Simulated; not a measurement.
Program: an electronic-structure code.

Input:

```yaml
crystal:
  periodic: [false, false, false]
  atoms:
    - { symbol: B, position_ang: [-0.037712, -0.122391, -0.002999] }
    - { symbol: H, position_ang: [0.462747, -0.80045, 0.871772] }
    - { symbol: H, position_ang: [0.665658, 0.434508, -0.82483] }
    - { symbol: O, position_ang: [-1.331769, -0.385686, -0.429311] }
    - { symbol: H, position_ang: [-1.77548, -1.015266, 0.150025] }
    - { symbol: O, position_ang: [-0.384254, 1.527599, 1.066729] }
    - { symbol: H, position_ang: [0.229288, 2.174052, 0.685947] }
    - { symbol: H, position_ang: [-1.22978, 1.717235, 0.627568] }
basis:
  gaussian: { orbitals: def2-SVP }
hamiltonian:
  xc: r2scan
  dispersion: d4
neb:
  order_check: false
  images: 2
  f_tol: 0.05
  max_iterations: 8
  climbing: true
  final_atoms:
    - { symbol: B, position: [-0.55886904, 0.31969945, -0.67166904] }
    - { symbol: H, position: [1.03498988, 0.56582981, 3.03085268] }
    - { symbol: H, position: [0.31583384, -0.18415244, -1.33731057] }
    - { symbol: O, position: [-1.83150538, -0.16844333, -0.62906222] }
    - { symbol: H, position: [-1.9503336, -0.95312989, -1.17589214] }
    - { symbol: O, position: [-0.25067236, 1.42259485, 0.05651872] }
    - { symbol: H, position: [-1.01932406, 1.74756279, 0.54770195] }
    - { symbol: H, position: [0.85857874, 0.77963975, 2.32376161] }
  initial_path: idpp
```

Command:

```bash
$ dft run input.yaml --threads 1 --pin off --max-ram 2048MiB --backend cpu --events-out ev --progress --plain --runs-dir out
```

Task: Does this input run?

Result: The program refused the input.

```
Error: 8 input errors — fix all and re-run
  1. invalid value for `neb.final_atoms`: atom 0 takes position alone, and under basis.gaussian position_ang alone
  2. invalid value for `neb.final_atoms`: atom 1 takes position alone, and under basis.gaussian position_ang alone
  3. invalid value for `neb.final_atoms`: atom 2 takes position alone, and under basis.gaussian position_ang alone
  4. invalid value for `neb.final_atoms`: atom 3 takes position alone, and under basis.gaussian position_ang alone
  5. invalid value for `neb.final_atoms`: atom 4 takes position alone, and under basis.gaussian position_ang alone
  6. invalid value for `neb.final_atoms`: atom 5 takes position alone, and under basis.gaussian position_ang alone
  7. invalid value for `neb.final_atoms`: atom 6 takes position alone, and under basis.gaussian position_ang alone
  8. invalid value for `neb.final_atoms`: atom 7 takes position alone, and under basis.gaussian position_ang alone
```

The r2SCAN-D4/def2-SVP path search behind this (8 atoms in its input) lasted 0.03 s of wall time on one thread of Arm Neoverse V1. The host was shared with other jobs. The program was a development build.
